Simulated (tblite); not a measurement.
**C4H7O− (SMILES CC1([O-])CC1) at GFN2-xTB**

Aim: the solvation energy at fixed shape (ALPB, water) of C4H7O− at GFN2-xTB, from 2 runs. 

The results are computed with tblite 0.8.0.

3 further runs of the same task are left out: 3 set aside as unsound or not needed.

## (1) The system as given

The species is C4H7O− (12 atoms), meant as a singlet with charge -1. As SMILES, `CC1([O-])CC1`. The coordinates come from a GFN2-xTB relaxation.

Bond lengths: C1–C2 1.558 Å, C2–O3 1.292 Å, C2–C4 1.543 Å, C2–C5 1.543 Å, C4–C5 1.518 Å, C1–H6 1.091 Å, C1–H7 1.091 Å, C1–H8 1.091 Å, C4–H9 1.087 Å, C4–H10 1.083 Å, C5–H11 1.087 Å, C5–H12 1.083 Å. Some angles: C1–C2–O3 116.3°, C1–C2–C4 111.3°, C1–C2–C5 111.3°, O3–C2–C4 123.2°, O3–C2–C5 123.3°, C4–C2–C5 58.9°, C2–C4–C5 60.5°, C2–C5–C4 60.5°, C2–C1–H6 109.2°, C2–C1–H7 112.4°.

## (2) A calculation of the kind “dissociation” at GFN2-xTB

molecule.sdf

```

     RDKit          3D

 12 12  0  0  0  0  0  0  0  0999 V2000
   -1.1967   -0.2026    0.8033 C   0  0  0  0  0  0  0  0  0  0  0  0
    0.2854   -0.4425    0.3887 C   0  0  0  0  0  0  0  0  0  0  0  0
    0.9457   -1.3005    1.0929 O   0  0  0  0  0  0  0  0  0  0  0  0
    0.9174    0.8380   -0.1950 C   0  0  0  0  0  0  0  0  0  0  0  0
    0.4759   -0.2708   -1.1325 C   0  0  0  0  0  0  0  0  0  0  0  0
   -1.2280    0.1440    1.8369 H   0  0  0  0  0  0  0  0  0  0  0  0
   -1.6923    0.5321    0.1673 H   0  0  0  0  0  0  0  0  0  0  0  0
   -1.7411   -1.1462    0.7476 H   0  0  0  0  0  0  0  0  0  0  0  0
    0.3594    1.7701   -0.2220 H   0  0  0  0  0  0  0  0  0  0  0  0
    1.9854    0.9819   -0.0865 H   0  0  0  0  0  0  0  0  0  0  0  0
   -0.3739   -0.0710   -1.7796 H   0  0  0  0  0  0  0  0  0  0  0  0
    1.2628   -0.8324   -1.6211 H   0  0  0  0  0  0  0  0  0  0  0  0
  2  1  1  0
  3  2  1  0
  4  2  1  0
  5  4  1  0
  5  2  1  0
  6  1  1  0
  7  1  1  0
  8  1  1  0
  9  4  1  0
 10  4  1  0
 11  5  1  0
 12  5  1  0
M  CHG  1   3  -1
M  END
$$$$
```

xtb_job.py

```python
# GFN2-xTB bond snapping energies
import json
import numpy as np
from tblite.interface import Calculator
from rdkit import Chem

mol = Chem.MolFromMolFile("molecule.sdf", removeHs=False, sanitize=False)
symbols = [a.GetSymbol() for a in mol.GetAtoms()]
numbers = np.array([a.GetAtomicNum() for a in mol.GetAtoms()])
positions = mol.GetConformer().GetPositions() / 0.5291772

def run(atoms, charge, uhf):
    calc = Calculator("GFN2-xTB", numbers[atoms], positions[atoms], charge=charge, uhf=uhf)
    calc.set("verbosity", 0)
    calc.add("spin-polarization", 1.0)
    return calc.singlepoint()

res = run(list(range(len(numbers))), -1, 0)
a, b = [1, 2, 3, 4, 8, 9, 10, 11], [0, 5, 6, 7]  # atoms on either side of the bond
channels = [[-1, 1, 0, 1], [0, 0, -1, 0], [1, 1, -2, 1]]  # charge and unpaired electrons of a, then of b
print(f"whole molecule: E = {res.get('energy'):.8f} Eh")
print("fragment a:", " ".join(symbols[i] for i in a), "  fragment b:", " ".join(symbols[i] for i in b))
de = []
for qa, na, qb, nb in channels:
    ea, eb = run(a, qa, na).get("energy"), run(b, qb, nb).get("energy")
    de.append(float(ea + eb - res.get("energy")))
    print(f"a({qa:+d}, {na}) + b({qb:+d}, {nb}): E(a) = {ea:.6f}, E(b) = {eb:.6f} Eh, snapping energy {de[-1] * 627.5095:.3f} kcal/mol")
out = {k: np.asarray(res.get(k)).tolist() for k in ("energy", "gradient", "charges", "dipole", "orbital-energies", "orbital-occupations")}
out.update(symbols=symbols, positions=(positions * 0.529177210903).tolist(), snap=de)
json.dump(out, open("results.json", "w"))
```

The run is started by

```bash
$ python xtb_job.py
```

The program printed:

```text
whole molecule: E = -16.33721593 Eh
fragment a: C O C C H H H H   fragment b: C H H H
a(-1, 1) + b(+0, 1): E(a) = -12.599037, E(b) = -3.565430 Eh, snapping energy 108.401 kcal/mol
a(+0, 0) + b(-1, 0): E(a) = -12.410600, E(b) = -3.712673 Eh, snapping energy 134.251 kcal/mol
a(+1, 1) + b(-2, 1): E(a) = -11.880328, E(b) = -3.085618 Eh, snapping energy 860.485 kcal/mol
```

Wall time 0.51 s (1 thread of AMD EPYC (Zen 3), shared host).

## (3) A calculation of the kind “dissociation” at GFN2-xTB (ALPB water)

start.xyz

```xyz
12

C     -1.196670    -0.202600     0.803340
C      0.285400    -0.442520     0.388730
O      0.945670    -1.300510     1.092850
C      0.917410     0.837950    -0.195000
C      0.475900    -0.270800    -1.132510
H     -1.227990     0.144050     1.836920
H     -1.692310     0.532060     0.167340
H     -1.741100    -1.146160     0.747610
H      0.359360     1.770070    -0.222000
H      1.985420     0.981870    -0.086530
H     -0.373880    -0.071050    -1.779620
H      1.262810    -0.832360    -1.621140
```

calc.py

```python
# GFN2-xTB bond snapping energies
import json
import numpy as np
from tblite.interface import Calculator
from tblite.interface import symbols_to_numbers

symbols = list(map(str, np.loadtxt("start.xyz", skiprows=2, usecols=0, dtype=str, ndmin=1)))
numbers = np.array(symbols_to_numbers(symbols))
positions = np.loadtxt("start.xyz", skiprows=2, usecols=(1, 2, 3), ndmin=2) / 0.5291772

def run(atoms, charge, uhf):
    tb = Calculator("GFN2-xTB", numbers[atoms], positions[atoms], charge=charge, uhf=uhf)
    tb.set("verbosity", 0)
    tb.add("spin-polarization", 1.0)
    tb.add("alpb-solvation", "water")
    return tb.singlepoint()

sp = run(list(range(len(numbers))), -1, 0)
a, b = [0, 1, 2, 3, 4, 5, 7, 8, 9, 10, 11], [6]  # atoms on either side of the bond
channels = [[-1, 1, 0, 1], [0, 0, -1, 0], [1, 1, -2, 1]]  # charge and unpaired electrons of a, then of b
print(f"whole molecule: E = {sp.get('energy'):.8f} Eh")
print("fragment a:", " ".join(symbols[i] for i in a), "  fragment b:", " ".join(symbols[i] for i in b))
de = []
for qa, na, qb, nb in channels:
    ea, eb = run(a, qa, na).get("energy"), run(b, qb, nb).get("energy")
    de.append(float(ea + eb - sp.get("energy")))
    print(f"a({qa:+d}, {na}) + b({qb:+d}, {nb}): E(a) = {ea:.6f}, E(b) = {eb:.6f} Eh, snapping energy {de[-1] * 27.211386:.3f} eV")
out = {k: np.asarray(sp.get(k)).tolist() for k in ("energy", "gradient", "charges", "dipole", "orbital-energies", "orbital-occupations")}
out.update(symbols=symbols, positions=(positions * 0.529177210903).tolist(), snap=de)
json.dump(out, open("results.json", "w"))
```

The run is started by

```bash
$ python calc.py
```

The program printed:

```text
whole molecule: E = -16.43985669 Eh
fragment a: C C O C C H H H H H H   fragment b: H
a(-1, 1) + b(+0, 1): E(a) = -15.848713, E(b) = -0.428405 Eh, snapping energy 4.428 eV
a(+0, 0) + b(-1, 0): E(a) = -15.500974, E(b) = -0.877684 Eh, snapping energy 1.665 eV
a(+1, 1) + b(-2, 1): E(a) = -15.092651, E(b) = -0.877684 Eh, snapping energy 12.776 eV
```

Run time: 0.33 s. Hardware: 1 thread of AMD EPYC (Zen 3), shared host.

## (4) What came out

At GFN2-xTB:

| quantity | value |
| --- | --- |
| gas phase: total energy | -16.33722 Eh |
| gas phase: HOMO energy | -2.62 eV |
| gas phase: LUMO energy | 4.52 eV |
| gas phase: HOMO–LUMO gap | 7.14 eV |
| gas phase: largest force on an atom | 0.018 eV/Å |
| ALPB, water: total energy | -16.43986 Eh |
| ALPB, water: HOMO energy | -7.78 eV |
| ALPB, water: LUMO energy | -0.25 eV |
| ALPB, water: HOMO–LUMO gap | 7.53 eV |
| ALPB, water: largest force on an atom | 1.807 eV/Å |
| energy change from gas to solvent at fixed shape | -2.793 eV |

What this shows: The solvent model (ALPB, water) lowers the energy by 2.79 eV (−269 kJ/mol) at the same shape. The largest force (ALPB, water) is 1.81 eV/Å: the shape isn't a stationary point for this species at this level. Mulliken charges (ALPB, water) run from -0.82 on O3 to +0.18 on C2.
